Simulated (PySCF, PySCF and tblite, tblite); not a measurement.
# C5H9N: conformers and averaged spectra, part 2 of 4

PySCF and tblite. Atoms count from 0. Earlier steps stand in the parts before.

## (9) Shieldings, conformer 1: PBE0/pcSseg-1

The job: settings as JSON, then the geometry in Å.

```
{"job": {"xc": "PBE0", "basis": "pcSseg-1", "kind": "nmr", "pop": true}, "charge": 0, "multiplicity": 1}
C     -2.082948    -0.476573     0.042741
C     -0.623171    -0.370151     0.453472
C      0.164351     0.606693    -0.408105
C      1.636195     0.734222    -0.006303
C      2.378305    -0.513705    -0.151099
N      2.947864    -1.513536    -0.276092
H     -2.592380     0.498062     0.111002
H     -2.179945    -0.827738    -0.997012
H     -2.630064    -1.183457     0.683711
H     -0.553942    -0.056361     1.510181
H     -0.147140    -1.364222     0.401876
H      0.104436     0.304050    -1.466932
H     -0.289135     1.609865    -0.347001
H      2.141007     1.500310    -0.616124
H      1.722155     1.060530     1.043775
```

Log:

```text
coarse grid: 12072 points
cycle   1  E = -250.2604969097  dE =  4.666e-01  |g| = 4.766e-01  |ddm| = 3.286e+00
cycle   2  E = -250.1231458889  dE =  1.374e-01  |g| = 9.318e-01  |ddm| = 1.121e+00
cycle   3  E = -250.3147722738  dE = -1.916e-01  |g| = 1.510e-01  |ddm| = 7.283e-01
cycle   4  E = -250.3199672854  dE = -5.195e-03  |g| = 3.768e-02  |ddm| = 1.262e-01
cycle   5  E = -250.3202846147  dE = -3.173e-04  |g| = 8.176e-03  |ddm| = 3.664e-02
cycle   6  E = -250.3203008919  dE = -1.628e-05  |g| = 1.538e-03  |ddm| = 8.326e-03
cycle   7  E = -250.3203013983  dE = -5.064e-07  |g| = 4.225e-04  |ddm| = 1.310e-03
final grid: 115384 points
cycle   8  E = -250.3559548213  dE = -2.972e-05  |g| = 7.382e-03  |ddm| = 2.414e-02
cycle   9  E = -250.3559516392  dE =  3.182e-06  |g| = 8.233e-03  |ddm| = 1.252e-02
cycle  10  E = -250.3559690397  dE = -1.740e-05  |g| = 5.467e-04  |ddm| = 6.543e-03
cycle  11  E = -250.3559690970  dE = -5.731e-08  |g| = 2.621e-04  |ddm| = 6.440e-04
cycle  12  E = -250.3559691076  dE = -1.063e-08  |g| = 1.376e-04  |ddm| = 2.295e-04
cycle  13  E = -250.3559691117  dE = -4.087e-09  |g| = 2.110e-05  |ddm| = 9.200e-05
cycle  14  E = -250.3559691118  dE = -9.715e-11  |g| = 4.010e-06  |ddm| = 1.710e-05
converged SCF energy = -250.3559691118

GIAO shielding tensors (ppm)
atom      isotropic    diamagn.    paramagn.     s11        s22        s33       span
  0 C      168.496     245.736     -77.240    157.719    161.790    185.980     28.261
  1 C      159.606     249.021     -89.415    146.407    161.315    171.097     24.690
  2 C      153.727     248.954     -95.227    140.860    152.534    167.785     26.925
  3 C      165.460     248.229     -82.769    152.290    165.825    178.265     25.975
  4 C       60.109     260.302    -200.192    -58.837    -52.799    291.964    350.801
  5 N      -39.877     339.411    -379.288   -214.920   -205.845    301.134    516.053
  6 H       30.378      29.189       1.189     26.261     28.367     36.506     10.245
  7 H       30.335      29.511       0.824     26.153     28.477     36.376     10.223
  8 H       29.952      28.200       1.752     25.388     27.251     37.216     11.828
  9 H       30.240      32.110      -1.870     25.338     29.964     35.417     10.079
 10 H       29.491      32.802      -3.311     24.262     30.074     34.137      9.875
 11 H       29.931      32.207      -2.276     25.534     29.755     34.504      8.970
 12 H       30.084      31.872      -1.788     25.242     29.592     35.417     10.175
 13 H       28.991      26.910       2.081     23.700     27.620     35.653     11.952
 14 H       29.327      28.708       0.620     25.103     27.993     34.887      9.783
```

Run time: 11 s. Hardware: 1 thread of Arm Neoverse V2, shared host; peak memory 0.75 GiB.

Key values: HOMO -9.18 eV, LUMO 0.61 eV; dipole 4.02 D.

## (10) Single-point energy, conformer 1: PBE0/def2-TZVP

Changed since step 9:

```diff
@@ -1,2 +1,2 @@
-{"job": {"xc": "PBE0", "basis": "pcSseg-1", "kind": "nmr", "pop": true}, "charge": 0, "multiplicity": 1}
+{"job": {"xc": "PBE0", "basis": "def2-TZVP", "kind": "sp"}, "charge": 0, "multiplicity": 1}
 C     -2.082948    -0.476573     0.042741
```

Log:

```text
coarse grid: 12072 points
cycle   1  E = -250.4263332416  dE =  4.560e-01  |g| = 4.965e-01  |ddm| = 2.708e+00
cycle   2  E = -250.2860688044  dE =  1.403e-01  |g| = 9.490e-01  |ddm| = 1.531e+00
cycle   3  E = -250.4828707254  dE = -1.968e-01  |g| = 1.680e-01  |ddm| = 1.095e+00
cycle   4  E = -250.4890468855  dE = -6.176e-03  |g| = 4.495e-02  |ddm| = 1.293e-01
cycle   5  E = -250.4894988644  dE = -4.520e-04  |g| = 9.779e-03  |ddm| = 4.747e-02
cycle   6  E = -250.4895219518  dE = -2.309e-05  |g| = 1.732e-03  |ddm| = 1.031e-02
cycle   7  E = -250.4895225934  dE = -6.416e-07  |g| = 4.884e-04  |ddm| = 1.833e-03
final grid: 115384 points
cycle   8  E = -250.4757615462  dE = -6.748e-05  |g| = 7.566e-03  |ddm| = 8.658e-02
cycle   9  E = -250.4757584609  dE =  3.085e-06  |g| = 8.235e-03  |ddm| = 1.325e-02
cycle  10  E = -250.4757755130  dE = -1.705e-05  |g| = 7.281e-04  |ddm| = 6.094e-03
cycle  11  E = -250.4757755844  dE = -7.142e-08  |g| = 5.054e-04  |ddm| = 1.160e-03
cycle  12  E = -250.4757756309  dE = -4.644e-08  |g| = 1.811e-04  |ddm| = 4.600e-04
cycle  13  E = -250.4757756381  dE = -7.229e-09  |g| = 2.762e-05  |ddm| = 1.189e-04
cycle  14  E = -250.4757756383  dE = -1.651e-10  |g| = 5.628e-06  |ddm| = 2.156e-05
converged SCF energy = -250.4757756383
```

Run time: 10 s. Hardware: 1 thread of Arm Neoverse V2, shared host; peak memory 0.94 GiB.

In short: HOMO -9.13 eV, LUMO 0.49 eV; dipole 4.08 D.

## (11) Shieldings, conformer 2: PBE0/pcSseg-1

The job: settings as JSON, then the geometry in Å.

```
{"job": {"xc": "PBE0", "basis": "pcSseg-1", "kind": "nmr", "pop": false}, "charge": 0, "multiplicity": 1}
C     -2.153728     0.303503    -0.637204
C     -0.930352    -0.482122    -0.194336
C      0.348629     0.342090    -0.225383
C      1.570215    -0.462931     0.222394
C      2.805946     0.309229     0.194290
N      3.776154     0.939150     0.162892
H     -2.038423     0.675332    -1.667866
H     -3.062930    -0.315324    -0.606279
H     -2.323547     1.177881     0.011221
H     -1.086943    -0.871483     0.827230
H     -0.804839    -1.370831    -0.838038
H      0.522839     0.727929    -1.243729
H      0.241195     1.227844     0.422895
H      1.426201    -0.844004     1.247334
H      1.705170    -1.348276    -0.421191
```

Log:

```text
coarse grid: 12072 points
cycle   1  E = -250.2603211666  dE =  4.684e-01  |g| = 4.765e-01  |ddm| = 3.317e+00
cycle   2  E = -250.1207772421  dE =  1.395e-01  |g| = 9.385e-01  |ddm| = 1.161e+00
cycle   3  E = -250.3145717598  dE = -1.938e-01  |g| = 1.468e-01  |ddm| = 7.638e-01
cycle   4  E = -250.3194826477  dE = -4.911e-03  |g| = 3.772e-02  |ddm| = 1.232e-01
cycle   5  E = -250.3198022572  dE = -3.196e-04  |g| = 8.648e-03  |ddm| = 4.009e-02
cycle   6  E = -250.3198207639  dE = -1.851e-05  |g| = 1.422e-03  |ddm| = 8.818e-03
cycle   7  E = -250.3198211764  dE = -4.125e-07  |g| = 4.854e-04  |ddm| = 1.299e-03
final grid: 115384 points
cycle   8  E = -250.3557800366  dE = -2.697e-05  |g| = 7.132e-03  |ddm| = 2.295e-02
cycle   9  E = -250.3557772385  dE =  2.798e-06  |g| = 7.928e-03  |ddm| = 1.204e-02
cycle  10  E = -250.3557932522  dE = -1.601e-05  |g| = 5.730e-04  |ddm| = 6.286e-03
cycle  11  E = -250.3557933205  dE = -6.834e-08  |g| = 2.449e-04  |ddm| = 5.783e-04
cycle  12  E = -250.3557933297  dE = -9.137e-09  |g| = 1.349e-04  |ddm| = 2.369e-04
cycle  13  E = -250.3557933336  dE = -3.870e-09  |g| = 1.897e-05  |ddm| = 1.036e-04
cycle  14  E = -250.3557933336  dE = -8.049e-11  |g| = 4.132e-06  |ddm| = 1.458e-05
converged SCF energy = -250.3557933336

GIAO shielding tensors (ppm)
atom      isotropic    diamagn.    paramagn.     s11        s22        s33       span
  0 C      168.412     245.082     -76.670    157.328    162.016    185.892     28.564
  1 C      157.801     247.639     -89.839    145.947    155.392    172.063     26.117
  2 C      152.447     249.609     -97.162    134.100    149.801    173.440     39.340
  3 C      165.509     247.505     -81.996    148.626    164.533    183.369     34.743
  4 C       60.211     258.075    -197.865    -59.369    -53.485    293.487    352.856
  5 N      -37.229     339.035    -376.264   -206.564   -205.761    300.638    507.202
  6 H       30.297      28.874       1.422     26.185     28.474     36.232     10.047
  7 H       30.011      27.435       2.575     25.463     27.216     37.353     11.890
  8 H       30.296      29.108       1.188     26.184     28.469     36.235     10.051
  9 H       30.162      31.517      -1.356     25.278     30.122     35.085      9.807
 10 H       30.161      31.240      -1.079     25.277     30.123     35.084      9.807
 11 H       29.862      32.337      -2.475     25.387     30.350     33.849      8.462
 12 H       29.859      32.589      -2.730     25.389     30.339     33.849      8.460
 13 H       29.346      28.658       0.688     24.394     29.335     34.308      9.915
 14 H       29.347      28.239       1.108     24.391     29.355     34.296      9.905
```

Run time: 9.3 s. Hardware: 1 thread of Arm Neoverse V2, shared host; peak memory 0.72 GiB.

This run: HOMO -9.23 eV, LUMO 0.71 eV; dipole 4.30 D.

## (12) Single-point energy, conformer 2: PBE0/def2-TZVP

Changed since step 11:

```diff
@@ -1,2 +1,2 @@
-{"job": {"xc": "PBE0", "basis": "pcSseg-1", "kind": "nmr", "pop": false}, "charge": 0, "multiplicity": 1}
+{"job": {"xc": "PBE0", "basis": "def2-TZVP", "kind": "sp"}, "charge": 0, "multiplicity": 1}
 C     -2.153728     0.303503    -0.637204
```

Log:

```text
coarse grid: 12072 points
cycle   1  E = -250.4271301873  dE =  4.572e-01  |g| = 4.961e-01  |ddm| = 2.722e+00
cycle   2  E = -250.2845550570  dE =  1.426e-01  |g| = 9.559e-01  |ddm| = 1.814e+00
cycle   3  E = -250.4836306740  dE = -1.991e-01  |g| = 1.636e-01  |ddm| = 1.316e+00
cycle   4  E = -250.4894988046  dE = -5.868e-03  |g| = 4.446e-02  |ddm| = 1.288e-01
cycle   5  E = -250.4899407603  dE = -4.420e-04  |g| = 1.039e-02  |ddm| = 5.737e-02
cycle   6  E = -250.4899673990  dE = -2.664e-05  |g| = 1.567e-03  |ddm| = 1.277e-02
cycle   7  E = -250.4899678991  dE = -5.002e-07  |g| = 5.637e-04  |ddm| = 1.960e-03
final grid: 115384 points
cycle   8  E = -250.4757586333  dE = -6.103e-05  |g| = 7.275e-03  |ddm| = 8.906e-02
cycle   9  E = -250.4757561672  dE =  2.466e-06  |g| = 7.821e-03  |ddm| = 1.327e-02
cycle  10  E = -250.4757714838  dE = -1.532e-05  |g| = 6.057e-04  |ddm| = 6.134e-03
cycle  11  E = -250.4757715686  dE = -8.479e-08  |g| = 1.914e-04  |ddm| = 8.865e-04
cycle  12  E = -250.4757715770  dE = -8.374e-09  |g| = 5.758e-05  |ddm| = 1.959e-04
cycle  13  E = -250.4757715775  dE = -4.620e-10  |g| = 3.554e-05  |ddm| = 8.206e-05
cycle  14  E = -250.4757715777  dE = -2.505e-10  |g| = 8.760e-06  |ddm| = 3.558e-05
converged SCF energy = -250.4757715777
```

Run time: 9.8 s. Hardware: 1 thread of Arm Neoverse V2, shared host; peak memory 0.94 GiB.

In short: HOMO -9.18 eV, LUMO 0.55 eV; dipole 4.38 D.

## (13) Shieldings, conformer 3: PBE0/pcSseg-1

The job: settings as JSON, then the geometry in Å.

```
{"job": {"xc": "PBE0", "basis": "pcSseg-1", "kind": "nmr", "pop": false}, "charge": 0, "multiplicity": 1}
C     -1.870214     0.364558    -0.188520
C     -0.908577    -0.799273    -0.380340
C      0.430016    -0.639868     0.332674
C      1.261313     0.531743    -0.199318
C      2.555906     0.652805     0.458716
N      3.579480     0.732497     0.993017
H     -1.486812     1.300026    -0.625449
H     -2.839350     0.160986    -0.667578
H     -2.061086     0.551914     0.880362
H     -1.381245    -1.725140    -0.013958
H     -0.729293    -0.961677    -1.457728
H      0.265110    -0.499862     1.414117
H      1.018004    -1.565294     0.227997
H      1.435387     0.417976    -1.282508
H      0.726945     1.486595    -0.068053
```

Log:

```text
coarse grid: 12072 points
cycle   1  E = -250.2597260741  dE =  4.669e-01  |g| = 4.751e-01  |ddm| = 3.311e+00
cycle   2  E = -250.1229744619  dE =  1.368e-01  |g| = 9.315e-01  |ddm| = 1.147e+00
cycle   3  E = -250.3135900102  dE = -1.906e-01  |g| = 1.477e-01  |ddm| = 7.528e-01
cycle   4  E = -250.3185250202  dE = -4.935e-03  |g| = 3.871e-02  |ddm| = 1.230e-01
cycle   5  E = -250.3188621830  dE = -3.372e-04  |g| = 8.678e-03  |ddm| = 4.071e-02
cycle   6  E = -250.3188807494  dE = -1.857e-05  |g| = 1.365e-03  |ddm| = 9.086e-03
cycle   7  E = -250.3188811320  dE = -3.826e-07  |g| = 4.718e-04  |ddm| = 1.446e-03
final grid: 115384 points
cycle   8  E = -250.3547479784  dE = -3.063e-05  |g| = 7.249e-03  |ddm| = 2.455e-02
cycle   9  E = -250.3547447701  dE =  3.208e-06  |g| = 8.141e-03  |ddm| = 1.215e-02
cycle  10  E = -250.3547615588  dE = -1.679e-05  |g| = 5.644e-04  |ddm| = 6.367e-03
cycle  11  E = -250.3547616341  dE = -7.534e-08  |g| = 1.450e-04  |ddm| = 6.340e-04
cycle  12  E = -250.3547616354  dE = -1.217e-09  |g| = 1.310e-04  |ddm| = 1.621e-04
cycle  13  E = -250.3547616389  dE = -3.556e-09  |g| = 2.390e-05  |ddm| = 9.939e-05
cycle  14  E = -250.3547616390  dE = -1.226e-10  |g| = 5.421e-06  |ddm| = 1.948e-05
converged SCF energy = -250.3547616390

GIAO shielding tensors (ppm)
atom      isotropic    diamagn.    paramagn.     s11        s22        s33       span
  0 C      171.127     247.277     -76.150    156.919    171.118    185.344     28.425
  1 C      160.186     246.184     -85.997    153.265    157.438    169.856     16.591
  2 C      154.327     248.113     -93.786    142.859    150.845    169.279     26.420
  3 C      168.211     248.671     -80.460    151.133    171.744    181.755     30.622
  4 C       59.765     258.048    -198.282    -60.209    -54.124    293.629    353.837
  5 N      -37.813     339.025    -376.838   -207.725   -207.052    301.338    509.063
  6 H       30.367      30.177       0.190     25.560     30.091     35.452      9.891
  7 H       30.111      27.934       2.178     25.614     27.271     37.450     11.836
  8 H       30.619      29.638       0.981     26.691     28.388     36.776     10.085
  9 H       29.690      29.863      -0.174     24.268     28.453     36.348     12.080
 10 H       30.183      30.531      -0.348     25.680     29.088     35.783     10.103
 11 H       29.899      31.586      -1.687     25.780     29.397     34.520      8.739
 12 H       29.523      30.894      -1.371     24.519     29.062     34.989     10.469
 13 H       29.641      28.680       0.961     24.517     29.507     34.899     10.382
 14 H       29.068      29.712      -0.644     23.252     30.444     33.508     10.257
```

Wall time 9.3 s (1 thread of Arm Neoverse V2, shared host); peak memory 0.72 GiB.

This run: HOMO -9.15 eV, LUMO 0.75 eV; dipole 4.34 D.

## (14) Single-point energy, conformer 3: PBE0/def2-TZVP

Changed since step 13:

```diff
@@ -1,2 +1,2 @@
-{"job": {"xc": "PBE0", "basis": "pcSseg-1", "kind": "nmr", "pop": false}, "charge": 0, "multiplicity": 1}
+{"job": {"xc": "PBE0", "basis": "def2-TZVP", "kind": "sp"}, "charge": 0, "multiplicity": 1}
 C     -1.870214     0.364558    -0.188520
```

Log:

```text
coarse grid: 12072 points
cycle   1  E = -250.4262659373  dE =  4.559e-01  |g| = 4.946e-01  |ddm| = 2.726e+00
cycle   2  E = -250.2868941135  dE =  1.394e-01  |g| = 9.480e-01  |ddm| = 1.875e+00
cycle   3  E = -250.4823311035  dE = -1.954e-01  |g| = 1.645e-01  |ddm| = 1.364e+00
cycle   4  E = -250.4882210673  dE = -5.890e-03  |g| = 4.554e-02  |ddm| = 1.296e-01
cycle   5  E = -250.4886853696  dE = -4.643e-04  |g| = 1.062e-02  |ddm| = 5.849e-02
cycle   6  E = -250.4887134341  dE = -2.806e-05  |g| = 1.514e-03  |ddm| = 1.323e-02
cycle   7  E = -250.4887139074  dE = -4.733e-07  |g| = 5.583e-04  |ddm| = 2.364e-03
final grid: 115384 points
cycle   8  E = -250.4745693061  dE = -6.995e-05  |g| = 7.332e-03  |ddm| = 9.194e-02
cycle   9  E = -250.4745665680  dE =  2.738e-06  |g| = 7.936e-03  |ddm| = 1.374e-02
cycle  10  E = -250.4745822416  dE = -1.567e-05  |g| = 7.131e-04  |ddm| = 6.232e-03
cycle  11  E = -250.4745823473  dE = -1.057e-07  |g| = 3.172e-04  |ddm| = 1.285e-03
cycle  12  E = -250.4745823600  dE = -1.269e-08  |g| = 2.110e-04  |ddm| = 5.084e-04
cycle  13  E = -250.4745823694  dE = -9.383e-09  |g| = 3.008e-05  |ddm| = 1.504e-04
cycle  14  E = -250.4745823696  dE = -1.956e-10  |g| = 6.500e-06  |ddm| = 2.285e-05
converged SCF energy = -250.4745823696
```

Wall time 9.9 s (1 thread of Arm Neoverse V2, shared host); peak memory 0.95 GiB.

Key values: HOMO -9.10 eV, LUMO 0.58 eV; dipole 4.43 D.

## (15) Shieldings, conformer 4: PBE0/pcSseg-1

The job: settings as JSON, then the geometry in Å.

```
{"job": {"xc": "PBE0", "basis": "pcSseg-1", "kind": "nmr", "pop": false}, "charge": 0, "multiplicity": 1}
C      1.490363     0.867285    -0.446674
C      0.664120    -0.342280    -0.858427
C     -0.103193    -0.999605     0.283774
C     -1.127074    -0.089344     0.972407
C     -2.128620     0.436822     0.051463
N     -2.907337     0.841370    -0.703298
H      2.076995     1.252357    -1.293866
H      0.860135     1.698013    -0.092066
H      2.198538     0.615388     0.359936
H     -0.046814    -0.053900    -1.652953
H      1.324060    -1.103098    -1.307678
H     -0.623909    -1.895104    -0.091467
H      0.601177    -1.348681     1.057676
H     -1.652215    -0.637714     1.770761
H     -0.630640     0.766480     1.458448
```

Log:

```text
coarse grid: 12072 points
cycle   1  E = -250.2597023278  dE =  4.646e-01  |g| = 4.739e-01  |ddm| = 3.284e+00
cycle   2  E = -250.1268032486  dE =  1.329e-01  |g| = 9.194e-01  |ddm| = 1.109e+00
cycle   3  E = -250.3132654658  dE = -1.865e-01  |g| = 1.528e-01  |ddm| = 7.182e-01
cycle   4  E = -250.3185338804  dE = -5.268e-03  |g| = 3.895e-02  |ddm| = 1.279e-01
cycle   5  E = -250.3188738607  dE = -3.400e-04  |g| = 7.621e-03  |ddm| = 3.734e-02
cycle   6  E = -250.3188877361  dE = -1.388e-05  |g| = 1.552e-03  |ddm| = 8.012e-03
cycle   7  E = -250.3188882693  dE = -5.331e-07  |g| = 4.071e-04  |ddm| = 1.616e-03
final grid: 115384 points
cycle   8  E = -250.3551537475  dE = -3.033e-05  |g| = 7.377e-03  |ddm| = 2.583e-02
cycle   9  E = -250.3551497479  dE =  4.000e-06  |g| = 8.431e-03  |ddm| = 1.261e-02
cycle  10  E = -250.3551678392  dE = -1.809e-05  |g| = 5.674e-04  |ddm| = 6.679e-03
cycle  11  E = -250.3551678928  dE = -5.364e-08  |g| = 3.190e-04  |ddm| = 6.887e-04
cycle  12  E = -250.3551679113  dE = -1.848e-08  |g| = 1.233e-04  |ddm| = 2.585e-04
cycle  13  E = -250.3551679146  dE = -3.276e-09  |g| = 2.132e-05  |ddm| = 8.576e-05
cycle  14  E = -250.3551679147  dE = -1.025e-10  |g| = 4.354e-06  |ddm| = 1.947e-05
converged SCF energy = -250.3551679147

GIAO shielding tensors (ppm)
atom      isotropic    diamagn.    paramagn.     s11        s22        s33       span
  0 C      171.876     247.917     -76.041    157.644    172.138    185.844     28.200
  1 C      163.259     247.592     -84.334    155.724    163.058    170.994     15.269
  2 C      155.919     247.339     -91.420    147.299    156.006    164.451     17.152
  3 C      169.399     249.361     -79.962    151.147    171.274    185.776     34.629
  4 C       60.924     260.697    -199.772    -57.038    -52.362    292.173    349.211
  5 N      -40.378     339.569    -379.946   -218.189   -207.344    304.399    522.589
  6 H       30.051      28.710       1.341     25.612     27.183     37.359     11.746
  7 H       30.187      31.028      -0.841     25.367     29.941     35.252      9.885
  8 H       30.769      29.897       0.872     26.772     28.230     37.305     10.534
  9 H       29.486      31.872      -2.386     25.509     28.366     34.583      9.075
 10 H       29.850      30.322      -0.472     24.374     28.470     36.705     12.331
 11 H       29.569      30.501      -0.931     24.627     28.181     35.901     11.274
 12 H       30.104      30.926      -0.822     25.516     28.544     36.252     10.736
 13 H       29.163      27.209       1.954     23.772     27.716     36.000     12.229
 14 H       29.051      30.017      -0.967     25.269     27.979     33.904      8.634
```

Run time: 9.6 s. Hardware: 1 thread of Arm Neoverse V2, shared host; peak memory 0.76 GiB.

In short: HOMO -9.21 eV, LUMO 0.63 eV; dipole 4.00 D.

(Continued in part 3 of 4.)
